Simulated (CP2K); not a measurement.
# PM6 run of C2HNO2 (SMILES N#COC=O)

Aim: the energy change on altering one bond length of C2HNO2 at PM6, from 2 runs. 

Program for the calculation: CP2K 2026.2.

2 further runs of the same task are left out: 1 that didn't finish, 1 set aside as unsound or not needed.

## 1. The system as given

The species is C2HNO2 (6 atoms), meant as a singlet with charge 0. As SMILES, `N#COC=O`. The coordinates come from a PBE0-D4/def2-TZVP relaxation. This is one conformer, not always the lowest.

Bond lengths: N1–C2 1.151 Å, C2–O3 1.297 Å, O3–C4 1.398 Å, C4–O5 1.175 Å, C4–H6 1.094 Å. Angles: N1–C2–O3 176.6°, C2–O3–C4 117.2°, O3–C4–O5 124.4°, O3–C4–H6 106.8°, O5–C4–H6 128.9°.

## 2. Energy and forces at PM6

Input file calc.inp:

```
&GLOBAL
    PROJECT calc
    RUN_TYPE ENERGY_FORCE
    PRINT_LEVEL MEDIUM
&END GLOBAL
&FORCE_EVAL
    METHOD QS
    &DFT
        &QS
            METHOD PM6
            EPS_DEFAULT 1.0E-10
            &SE
                &COULOMB
                    CUTOFF [angstrom] 50
                    RC_RANGE [angstrom] 0
                &END COULOMB
                &EXCHANGE
                    CUTOFF [angstrom] 50
                    RC_RANGE [angstrom] 0
                &END EXCHANGE
            &END SE
        &END QS
        &POISSON
            PERIODIC NONE
            POISSON_SOLVER ANALYTIC
        &END POISSON
        &SCF
            SCF_GUESS ATOMIC
            EPS_SCF 1.0E-06
            MAX_SCF 100
            &DIAGONALIZATION
                ALGORITHM STANDARD
            &END DIAGONALIZATION
            &MIXING
                METHOD DIRECT_P_MIXING
                ALPHA 0.4
            &END MIXING
        &END SCF
        &PRINT
            &MOMENTS
                PERIODIC F
                REFERENCE COM
                MAX_MOMENT 1
            &END MOMENTS
            &MO ON
                ENERGIES T
                OCCUPATION_NUMBERS T
                NDIGITS 6
                &EACH
                    QS_SCF 0
                &END EACH
                ADD_LAST NUMERIC
            &END MO
            &HIRSHFELD OFF
            &END HIRSHFELD
        &END PRINT
    &END DFT
    &SUBSYS
        &CELL
            ABC 14.9 15.2 14.2
            PERIODIC NONE
        &END CELL
        &COORD
            N      1.545600    -1.763300     0.432200
            C      0.730800    -0.958500     0.543500
            O     -0.194500    -0.071300     0.743900
            C     -0.574200     0.714000    -0.348400
            O     -0.111800     0.620700    -1.424900
            H     -1.353800     1.394500     0.007500
        &END COORD
        &TOPOLOGY
            &CENTER_COORDINATES
            &END CENTER_COORDINATES
        &END TOPOLOGY
    &END SUBSYS
    &PRINT
        &FORCES ON
        &END FORCES
    &END PRINT
&END FORCE_EVAL
```

Launch:

```bash
$ OMP_NUM_THREADS=1 cp2k.psmp calc.inp > calc.out
```

The log of the run:

```text
CP2K| version string:                                       CP2K version 2026.2
[...]
 GLOBAL| Method name                                                        CP2K
[...]
 GLOBAL| Run type                                                   ENERGY_FORCE
[...]
                             - Atoms:                                          6
[...]
                             - Spherical basis functions:                     21
[...]
 Number of electrons:                                                         26
[...]
     1 P_Mix/Diag. 0.40E+00    0.0     0.91607836       -31.3698641529 -3.14E+01
[...]
    16 DIIS/Diag.  0.28E-06    0.0     0.00000064       -37.4522823597 -1.74E-11
  *** SCF run converged in    16 steps ***
  Core-core repulsion energy [eV]:                           1737.26450694765231
  Core Hamiltonian energy [eV]:                             -1675.98710047995974
  Two-electron integral energy [eV]:                        -2160.81167612281524
  Electronic energy [eV]:                                   -2756.39293854136758
  Total energy [eV]:                                        -1019.12843159371505
  Atomic reference energy [eV]:                              1018.00192560309370
  Heat of formation [kcal/mol]:                               -25.97784733786472
[...]
 SE_DIPOLE| Moment [Debye]          3.07927340      -2.92083558      -0.75649626
 SE_DIPOLE| Derivative [a.u.]       0.00000000       0.00000000       0.00000000
 ENERGY| Total FORCE_EVAL ( QS ) energy [hartree]            -37.452282359693278
 FORCES| Atomic forces [hartree/bohr]
 FORCES|   Atom     x               y               z               |f|
 FORCES|      1  1.10671444E-02 -1.13345192E-02 -3.63708118E-04   1.58456712E-02
 FORCES|      2  1.78205077E-02 -1.86953835E-02  5.84680007E-04   2.58346610E-02
 FORCES|      3 -1.87087112E-02  1.43045586E-02  1.42096992E-02   2.75054871E-02
 FORCES|      4 -2.53187857E-02  2.39322940E-02  6.44617882E-03   3.54309022E-02
 FORCES|      5  1.61261515E-02 -6.53014704E-03 -2.84027532E-02   3.33078365E-02
 FORCES|      6 -9.86306713E-04 -1.67680286E-03  7.52590326E-03   7.77326757E-03
 FORCES| Sum     4.16333634E-16  2.22044605E-16 -4.30211422E-16
 FORCES| Total atomic force                                       6.38529067E-16
[...]
```

Run time: 0.86 s. Hardware: 1 thread of Intel Xeon 6975P-C (Granite Rapids), shared host; peak memory 0.18 GiB.

## 3. The distorted shape, same level

Input file molecule.inp:

```
&GLOBAL
   PROJECT molecule
   RUN_TYPE ENERGY_FORCE
   PRINT_LEVEL MEDIUM
&END GLOBAL

&FORCE_EVAL
   METHOD Quickstep
   &DFT
      &QS
         METHOD PM6
         EPS_DEFAULT 1.0E-10
         &SE
            &COULOMB
               CUTOFF [angstrom] 50
               RC_RANGE [angstrom] 0
            &END COULOMB
            &EXCHANGE
               CUTOFF [angstrom] 50
               RC_RANGE [angstrom] 0
            &END EXCHANGE
         &END SE
      &END QS
      &POISSON
         PERIODIC NONE
         POISSON_SOLVER ANALYTIC
      &END POISSON
      &SCF
         SCF_GUESS ATOMIC
         EPS_SCF 1.0E-06
         MAX_SCF 100
         &DIAGONALIZATION
            ALGORITHM STANDARD
         &END DIAGONALIZATION
         &MIXING
            METHOD DIRECT_P_MIXING
            ALPHA 0.4
         &END MIXING
      &END SCF
      &PRINT
         &MOMENTS
            PERIODIC F
            REFERENCE COM
            MAX_MOMENT 1
         &END MOMENTS
         &MO ON
            ENERGIES T
            OCCUPATION_NUMBERS T
            NDIGITS 6
            &EACH
               QS_SCF 0
            &END EACH
            ADD_LAST NUMERIC
         &END MO
         &HIRSHFELD OFF
         &END HIRSHFELD
      &END PRINT
   &END DFT
   &SUBSYS
      &CELL
         ABC 14.9 15.2 14.1
         PERIODIC NONE
      &END CELL
      &COORD
         N      1.591834    -1.772629     0.324563
         C      0.777034    -0.967829     0.435863
         O     -0.148266    -0.080629     0.636263
         C     -0.527966     0.704671    -0.456037
         O     -0.111800     0.620700    -1.424900
         H     -1.307566     1.385171    -0.100137
      &END COORD
      &TOPOLOGY
         &CENTER_COORDINATES
         &END CENTER_COORDINATES
      &END TOPOLOGY
   &END SUBSYS
   &PRINT
      &FORCES ON
      &END FORCES
   &END PRINT
&END FORCE_EVAL
```

Launch:

```bash
$ OMP_NUM_THREADS=1 cp2k.psmp molecule.inp > molecule.out
```

The log of the run:

```text
CP2K| version string:                                       CP2K version 2026.2
[...]
 GLOBAL| Method name                                                        CP2K
[...]
 GLOBAL| Run type                                                   ENERGY_FORCE
[...]
                             - Atoms:                                          6
[...]
                             - Spherical basis functions:                     21
[...]
 Number of electrons:                                                         26
[...]
     1 P_Mix/Diag. 0.40E+00    0.0     0.91496394       -31.1335680858 -3.11E+01
[...]
    15 DIIS/Diag.  0.26E-06    0.0     0.00000067       -37.4138968404 -9.92E-11
  *** SCF run converged in    15 steps ***
  Core-core repulsion energy [eV]:                           1766.07955268381670
  Core Hamiltonian energy [eV]:                             -1680.14454575553668
  Two-electron integral energy [eV]:                        -2208.03783084183397
  Electronic energy [eV]:                                   -2784.16346117645344
  Total energy [eV]:                                        -1018.08390849263708
  Atomic reference energy [eV]:                              1018.00192560309370
  Heat of formation [kcal/mol]:                                -1.89057049550284
[...]
 SE_DIPOLE| Moment [Debye]          3.06299706      -3.14197516      -0.09277492
 SE_DIPOLE| Derivative [a.u.]       0.00000000       0.00000000       0.00000000
 ENERGY| Total FORCE_EVAL ( QS ) energy [hartree]            -37.413896840361573
 FORCES| Atomic forces [hartree/bohr]
 FORCES|   Atom     x               y               z               |f|
 FORCES|      1  1.17365553E-02 -1.18863766E-02 -7.60018446E-04   1.67215521E-02
 FORCES|      2  1.41871467E-02 -1.60987656E-02  3.84603121E-03   2.17999390E-02
 FORCES|      3 -1.20970063E-02 -1.04784195E-03  3.79103078E-02   3.98073734E-02
 FORCES|      4 -1.42053881E-01  5.61419320E-02  2.54075639E-01   2.96455143E-01
 FORCES|      5  1.35657079E-01 -2.86687665E-02 -3.12198656E-01   3.41603194E-01
 FORCES|      6 -7.42989353E-03  1.55981860E-03  1.71266961E-02   1.87339284E-02
 FORCES| Sum     6.66133815E-16 -9.43689571E-16 -3.60822483E-16
 FORCES| Total atomic force                                       1.21015583E-15
[...]
```

Wall time 0.84 s (1 thread of Intel Xeon 6975P-C (Granite Rapids), shared host); peak memory 0.19 GiB.

## 4. Results

Level: PM6.

```
                                                         quantity           value
                                        first shape: total energy    -37.45228 Eh
                                       first shape: dipole moment          4.31 D
                                         first shape: HOMO energy       -12.31 eV
           first shape: heat of formation at this unrelaxed shape  -26.0 kcal/mol
                            first shape: largest force on an atom      1.822 eV/Å
                                    distorted shape: total energy    -37.41390 Eh
                                   distorted shape: dipole moment          4.39 D
                                     distorted shape: HOMO energy       -12.27 eV
       distorted shape: heat of formation at this unrelaxed shape   -1.9 kcal/mol
                        distorted shape: largest force on an atom     17.566 eV/Å
energy change with the C4–O5 bond shortened from 1.175 to 1.058 Å        1.045 eV
```

With the C4–O5 bond shortened from 1.175 to 1.058 Å the energy rises by 1.04 eV (101 kJ/mol). The first shape isn't relaxed at this level, so the change isn't measured from a minimum. The largest force (first shape) is 1.82 eV/Å: the shape isn't a stationary point for this species at this level.
